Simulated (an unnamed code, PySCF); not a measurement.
Species: sum formula Si₂H₄F, net charge 0, doublet state. It need not be the lowest isomer of its formula. 
Coordinates optimised at B3LYP-D3(BJ)/def2-TZVP (unnamed code):
```
Si
H 1 1.4807
H 1 1.4829 2 109.39
H 1 1.4847 2 109.11 3 119.62
Si 1 2.3510 2 109.36 4 123.78
F 5 1.6182 1 110.39 2 -63.63
H 5 1.4910 6 106.49 1 123.83
```
Charge 0, spin multiplicity 2.


Wanted: enthalpy of formation at 298 K (from the atomisation energy, B3LYP-D3(BJ)/def2-TZVP harmonic zero-point and thermal terms from PySCF, and the atoms' enthalpies of formation in the G2/97 table, which holds older values for B and Si; no spin-orbit terms, and no core term in the frozen-core levels), in eV. Correlated levels leave the core frozen unless marked. Open shells are spin-unrestricted. No spin-orbit coupling. Non-relativistic. The coupled-cluster limit lacks core correlation, which all-electron functionals hold. CBS marks a two-point X^-3 extrapolation of the correlation energy; Hartree-Fock from the larger set.

```csv
level,program,enthalpy of formation at 298 K (eV)
HF/cc-pV(D+d)Z,unnamed code,4.10
```

Problem. Predict the CCSD(T)/CBS(aug-cc-pV(T+d)Z,aug-cc-pV(Q+d)Z) result (unnamed code).

Solution. -1.72 eV
